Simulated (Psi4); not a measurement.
# [NO2]+ (SMILES O=[N+]=O) at B2PLYP/def2-TZVPPD (density fitting for correlation)

What is the vertical singlet–triplet gap of [NO2]+ at B2PLYP/def2-TZVPPD (density fitting for correlation)? 

The calculation is run with Psi4 1.11.

1 further run of the same task is left out (set aside as unsound or not needed).

### 1 The molecule

[NO2]+ has 3 atoms, charge +1, and is taken as a singlet. SMILES: `O=[N+]=O`. Geometry: relaxed at PBE0-D4/def2-TZVP.

Bond lengths: O1–N2 1.110 Å, N2–O3 1.110 Å. Angles: O1–N2–O3 180.0°.

### 2 A single-point energy at B2PLYP/def2-TZVPPD (density fitting for correlation)

Contents of input.inp:

```
memory 2200 MB

molecule molecule1 {
  1 1
  O     -0.572980     0.927020    -0.209580
  N     -0.000010    -0.000010     0.000000
  O      0.572990    -0.927010     0.209580
  symmetry c1
}

set {
  basis                def2-TZVPPD
  puream               true
  e_convergence        1e-09
  d_convergence        1e-08
  scf_type             pk
  dft_radial_points    99
  dft_spherical_points 590
  num_frozen_docc      3
}

e, wfn = energy('b2plyp', return_wfn=True)
print_variables()
```

On the command line:

```bash
$ psi4 -n 1 input.inp input.out
```

input.out:

```text
[...]
  Running in c1 symmetry.
[...]
  Nuclear repulsion =   68.664162171166481
[...]
  Multiplicity = 1
[...]
  Nalpha       = 11
  Nbeta        = 11
[...]
    Number of basis functions: 117
[...]
   @RKS iter   1:  -204.36554740854729    4.43817e-01   4.44088e-03 ADIIS/DIIS
[...]
   @RKS iter  10:  -204.46301877458833   -1.13687e-12   1.30404e-09 DIIS
[...]
    Orbital Energies [Eh]
    ---------------------
    Doubly Occupied:
       1A    -20.262678     2A    -20.262651     3A    -15.542190
       4A     -1.888881     5A     -1.768096     6A     -1.117302
       7A     -1.080897     8A     -1.080897     9A     -1.044517
      10A     -0.831514    11A     -0.831514
[...]
  @RKS Final Energy:  -204.46301877458833
   => Energetics <=
    Nuclear Repulsion Energy =             68.6641621711664811
    One-Electron Energy =                -406.6946503019087231
    Two-Electron Energy =                 144.8759871761854185
    DFT Exchange-Correlation Energy =     -11.3085178200315113
    Empirical Dispersion Energy =           0.0000000000000000
    VV10 Nonlocal Energy =                  0.0000000000000000
    Total Energy =                       -204.4630187745883347
[...]
 Multipole Moments:
 ------------------------------------------------------------------------------------
     Multipole            Electronic (a.u.)      Nuclear  (a.u.)        Total (a.u.)
 ------------------------------------------------------------------------------------
 L = 1.  Multiply by 2.5417464519 to convert [e a0] to [Debye]
 Dipole X            :         -0.0000148            0.0000001           -0.0000147
 Dipole Y            :          0.0000007           -0.0000000            0.0000007
 Dipole Z            :         -0.0000215            0.0000000           -0.0000214
 Magnitude           :                                                    0.0000260
[...]
```

It took 13 s on 1 thread of Intel Xeon Platinum 8488C (Sapphire Rapids), shared host; peak memory 0.7 GiB.

### 3 The triplet, same level

Contents of run_ase.py:

```python
import numpy as np
from ase.calculators.psi4 import Psi4
from ase import Atoms

atoms = Atoms(['O', 'N', 'O'], positions=[
    [-0.572980, 0.927020, -0.209580],
    [-0.000010, -0.000010, 0.000000],
    [0.572990, -0.927010, 0.209580],
])
calc = Psi4(atoms=atoms, method='b2plyp', basis='def2-TZVPPD', memory='2200MB', num_threads=1, charge=1, multiplicity=3, label='no2', reference='uks')
calc.psi4.set_options({'puream': True, 'e_convergence': 1e-09, 'd_convergence': 1e-08, 'scf_type': 'pk', 'dft_radial_points': 99, 'dft_spherical_points': 590, 'num_frozen_docc': 3, 'maxiter': 100})
atoms.calc = calc

print(f'energy: {atoms.get_potential_energy():.6f} eV')
```

On the command line:

```bash
$ python run_ase.py
```

no2.dat:

```text
[...]
  Running in c1 symmetry.
[...]
  Nuclear repulsion =   68.664162171166467
[...]
  Multiplicity = 3
[...]
  Nalpha       = 12
  Nbeta        = 10
[...]
    Number of basis functions: 117
[...]
   @UKS iter   1:  -204.20786668940335    6.01498e-01   2.75311e-03 DIIS/ADIIS
[...]
   @UKS iter  14:  -204.26041711868504   -1.58025e-10   7.29878e-09 DIIS
[...]
   @S^2 Observed:                2.010058110E+00
[...]
    Orbital Energies [Eh]
    ---------------------
    Alpha Occupied:
       1A    -20.283128     2A    -20.283123     3A    -15.413460
       4A     -1.891707     5A     -1.782451     6A     -1.148062
       7A     -1.141502     8A     -1.062826     9A     -1.062025
      10A     -0.965792    11A     -0.858746    12A     -0.614197
    Alpha Virtual:
      13A     -0.314595    14A     -0.222428    15A     -0.108324
      16A     -0.105581    17A     -0.093389    18A     -0.063941
      19A     -0.051523    20A     -0.040371    21A     -0.037853
      22A      0.036625    23A      0.036915    24A      0.041956
      25A      0.102372    26A      0.182618    27A      0.195618
[...]
  @UKS Final Energy:  -204.26041711868504
   => Energetics <=
    Nuclear Repulsion Energy =             68.6641621711664669
    One-Electron Energy =                -406.8037485511637783
    Two-Electron Energy =                 145.2353259590426546
    DFT Exchange-Correlation Energy =     -11.3561566977303912
    Empirical Dispersion Energy =           0.0000000000000000
    VV10 Nonlocal Energy =                  0.0000000000000000
    Total Energy =                       -204.2604171186850408
[...]
 Multipole Moments:
 ------------------------------------------------------------------------------------
     Multipole            Electronic (a.u.)      Nuclear  (a.u.)        Total (a.u.)
 ------------------------------------------------------------------------------------
 L = 1.  Multiply by 2.5417464519 to convert [e a0] to [Debye]
 Dipole X            :          0.0000058            0.0000001            0.0000058
 Dipole Y            :          0.0000132            0.0000001            0.0000133
 Dipole Z            :          0.0000019            0.0000000            0.0000019
 Magnitude           :                                                    0.0000147
[...]
```

On the terminal:

```text
energy: -5563.370767 eV
```

Wall time 20 s (1 thread of Intel Xeon Platinum 8488C (Sapphire Rapids), shared host); peak memory 0.72 GiB.

### 4 Outcome

At B2PLYP/def2-TZVPPD (density fitting for correlation), 3 core orbitals frozen:

| quantity | value |
| --- | --- |
| singlet: total energy | -204.69471 Eh |
| singlet: HOMO energy (SCF part's orbitals) | -22.63 eV |
| singlet: LUMO energy (SCF part's orbitals) | -9.10 eV |
| singlet: HOMO–LUMO gap (SCF part's orbitals) | 13.53 eV |
| triplet: total energy | -204.45011 Eh |
| triplet: HOMO energy (SCF part's orbitals) (highest over α and β) | -16.71 eV |
| triplet: LUMO energy (SCF part's orbitals) (lowest over α and β) | -14.35 eV |
| triplet: ⟨S²⟩ | 2.010 |
| vertical energy of the triplet above the singlet | 6.656 eV |

What this shows: At this shape the triplet lies 6.66 eV (153 kcal/mol) above the singlet.
